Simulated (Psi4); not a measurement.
**U-r2SCAN/cc-pVTZ (sweep point 4) run of CF (SMILES [C]F)**

Aim: the vertical ionisation energy of CF at U-r2SCAN/cc-pVTZ (sweep point 4), from 2 runs. 

Program for the calculation: Psi4 1.11.

4 further runs of the same task are left out: 4 set aside as unsound or not needed.

### 1 Starting point

CF has 2 atoms, charge 0, and is taken as a doublet. As SMILES, `[C]F`. The shape is that of a PBE0-D4/def2-TZVP optimisation.

Bond lengths: C1–F2 1.268 Å.

### 2 The energy at U-r2SCAN/cc-pVTZ (sweep point 4)

cf.py reads:

```python
import psi4

psi4.set_memory(1600000000)
psi4.set_num_threads(1)
psi4.core.set_output_file('cf.out', False)

m = psi4.geometry("""
0 2
C      0.000000     0.000000     0.003080
F      0.000000     0.000000     1.271320
symmetry c1
""")

psi4.set_options({
    'reference': 'uks',
    'puream': True,
    'scf_type': 'pk',
    'dft_radial_points': 50,
    'dft_spherical_points': 194,
    'maxiter': 100,
})

energy_value = psi4.energy('r2scan/cc-pVTZ')
print(f'r2scan/cc-pVTZ energy: {energy_value:.10f} Eh')
```

Launch:

```sh
$ python cf.py
```

cf.out:

```text
[...]
  Running in c1 symmetry.
[...]
  Nuclear repulsion =   22.531673323803066
[...]
  Multiplicity = 2
[...]
  Nalpha       = 8
  Nbeta        = 7
[...]
    Number of basis functions: 60
[...]
   @UKS iter   1:  -137.74559188324966   -3.08799e-01   3.54759e-03 DIIS/ADIIS
[...]
   @UKS iter   8:  -137.76802634164727   -1.70625e-08   6.88985e-07 DIIS
[...]
   @S^2 Observed:                7.556672774E-01
[...]
    Orbital Energies [Eh]
    ---------------------
    Alpha Occupied:
       1A    -24.597434     2A    -10.179079     3A     -1.292453
       4A     -0.659825     5A     -0.512738     6A     -0.507099
       7A     -0.382069     8A     -0.181811
    Alpha Virtual:
       9A     -0.134725    10A      0.123609    11A      0.283976
      12A      0.313562    13A      0.316771    14A      0.384933
      15A      0.618744    16A      0.634490    17A      0.648428
      18A      0.726230    19A      0.730527    20A      0.844419
      21A      0.852744    22A      1.108963    23A      1.448373
      24A      1.847791    25A      1.849301    26A      1.876009
[...]
  @UKS Final Energy:  -137.76802634164727
   => Energetics <=
    Nuclear Repulsion Energy =             22.5316733238030658
    One-Electron Energy =                -234.1191453174643868
    Two-Electron Energy =                  89.4923446920549424
    DFT Exchange-Correlation Energy =     -15.6728990400408978
    Empirical Dispersion Energy =           0.0000000000000000
    VV10 Nonlocal Energy =                  0.0000000000000000
    Total Energy =                       -137.7680263416472712
[...]
 Multipole Moments:
 ------------------------------------------------------------------------------------
     Multipole            Electronic (a.u.)      Nuclear  (a.u.)        Total (a.u.)
 ------------------------------------------------------------------------------------
 L = 1.  Multiply by 2.5417464519 to convert [e a0] to [Debye]
 Dipole X            :          0.0000000            0.0000000            0.0000000
 Dipole Y            :         -0.0000000            0.0000000           -0.0000000
 Dipole Z            :          0.8108325           -0.4631463            0.3476862
 Magnitude           :                                                    0.3476862
[...]
```

On the terminal:

```text
r2scan/cc-pVTZ energy: -137.7680263416 Eh
```

It took 5.4 s on 1 thread of Intel Xeon at 2.70GHz, shared host; peak memory 0.33 GiB.

### 3 The singlet cation, same level

job.py reads:

```python
import psi4

psi4.set_memory(1600000000)
psi4.set_num_threads(1)
psi4.core.set_output_file('cf.out', False)

molecule = psi4.geometry("""
1 1
C      0.000000     0.000000     0.003080
F      0.000000     0.000000     1.271320
units angstrom
symmetry c1
""")

options = {'basis': 'cc-pVTZ', 'puream': True, 'scf_type': 'pk', 'dft_radial_points': 50, 'dft_spherical_points': 194}
psi4.set_options(options)

e, wfn = psi4.energy("r2scan", return_wfn=True)
print('E =', round(e, 9))
```

Launch:

```sh
$ python job.py
```

cf.out:

```text
[...]
  Running in c1 symmetry.
[...]
  Nuclear repulsion =   22.531673323803066
[...]
  Multiplicity = 1
[...]
  Nalpha       = 7
  Nbeta        = 7
[...]
    Number of basis functions: 60
[...]
   @RKS iter   1:  -137.39757205652282    3.92210e-02   2.20951e-03 ADIIS/DIIS
[...]
   @RKS iter   7:  -137.40858452689201   -3.37644e-09   9.56853e-08 DIIS
[...]
    Orbital Energies [Eh]
    ---------------------
    Doubly Occupied:
       1A    -25.026437     2A    -10.692962     3A     -1.696936
       4A     -1.050909     5A     -0.893849     6A     -0.893849
       7A     -0.771705
[...]
  @RKS Final Energy:  -137.40858452689201
   => Energetics <=
    Nuclear Repulsion Energy =             22.5316733238030658
    One-Electron Energy =                -227.9385579921811882
    Two-Electron Energy =                  83.2419181053794830
    DFT Exchange-Correlation Energy =     -15.2436179638933567
    Empirical Dispersion Energy =           0.0000000000000000
    VV10 Nonlocal Energy =                  0.0000000000000000
    Total Energy =                       -137.4085845268920139
[...]
 Multipole Moments:
 ------------------------------------------------------------------------------------
     Multipole            Electronic (a.u.)      Nuclear  (a.u.)        Total (a.u.)
 ------------------------------------------------------------------------------------
 L = 1.  Multiply by 2.5417464519 to convert [e a0] to [Debye]
 Dipole X            :          0.0000000            0.0000000            0.0000000
 Dipole Y            :         -0.0000000            0.0000000           -0.0000000
 Dipole Z            :         -0.1767376           -0.4631463           -0.6398839
 Magnitude           :                                                    0.6398839
[...]
```

Standard output:

```text
E = -137.408584527
```

Wall time 4.8 s (1 thread of Intel Xeon at 2.70GHz, shared host); peak memory 0.33 GiB.

### 4 Results

At U-r2SCAN/cc-pVTZ (sweep point 4):

| quantity | value |
| --- | --- |
| doublet CF: total energy | -137.76803 Eh |
| doublet CF: dipole moment | 0.88 D |
| doublet CF: HOMO energy (highest over α and β) | -4.95 eV |
| doublet CF: LUMO energy (lowest over α and β) | -3.67 eV |
| doublet CF: ⟨S²⟩ | 0.756 |
| singlet cation: total energy | -137.40858 Eh |
| singlet cation: HOMO energy | -21.00 eV |
| singlet cation: LUMO energy | -14.45 eV |
| singlet cation: HOMO–LUMO gap | 6.54 eV |
| vertical ionisation energy (to the singlet cation) | 9.781 eV |

In words: The vertical ionisation energy comes to 9.78 eV (944 kJ/mol). 
